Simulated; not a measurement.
## Relative stability

The two ends of one reaction step of C₂H₆O₂, closed shell (PBE0-D4/def2-TZVP).

A:

```xyz
10
angstrom
H 0.0667 -1.0905 -0.1960
C 1.0149 -0.5743 -0.3410
C 0.8996 0.8830 -0.0590
H 1.8372 1.4671 -0.1656
O -0.1129 1.4511 0.2658
H -1.6550 0.3143 0.3666
O -2.2198 -0.4728 0.3273
H 1.7878 -1.0012 0.3064
H 1.3687 -0.7072 -1.3688
H -2.9872 -0.2694 0.8643
```

B:

H1  (-2.055, -1.214, 1.140)
C2  (1.466, -0.300, -0.536)
C3  (1.130, 0.897, -0.063)
H4  (1.862, 1.692, 0.041)
O5  (-0.086, 1.301, 0.341)
H6  (-0.722, 0.566, 0.263)
O7  (-1.967, -0.787, 0.284)
H8  (2.490, -0.492, -0.824)
H9  (0.740, -1.097, -0.650)
H10  (-2.858, -0.565, 0.004)
(Å)

Program: an electronic-structure code. Basis: def2-TZVPP. Cores are frozen in the correlated methods. B3LYP uses VWN-RPA correlation.

Which structure is lower at CCSD(T), and by how much? (Judge from chemistry; the value comes from the calculation.)

By the calculation: A, by 0.403 eV (electronic energy, against the other). By their contacts, A is a complex of C₂H₄O (CC=O) + H₂O and B is a complex of C₂H₄O (C=CO) + H₂O.

All methods give the same order:

```csv
method,E(B) − E(A) (eV)
SPW92,0.261
PBE-D4,0.376
BLYP-D4,0.405
r2SCAN-D4,0.385
B97M-V,0.428
PBE0-D4,0.376
B3LYP-D4,0.396
r2SCAN0-D4,0.375
BHLYP-D4,0.406
CAM-B3LYP-D4,0.397
wB97X-V,0.451
wB97M-V,0.389
B2PLYP,0.414
PBE-QIDH,0.399
RPA on PBE,0.440
HF,0.484
MP2,0.410
CCSD,0.413
CCSD(T),0.403
```

The T1 diagnostic stays at or below 0.014.

For scale, one of the runs: CCSD(T)/def2-TZVPP, 208 basis functions (an equivalent command: `dft run in.yaml --threads 4`). The run took 41 s on 4 CPU threads (shared host), with 3 GiB of host memory at its peak.
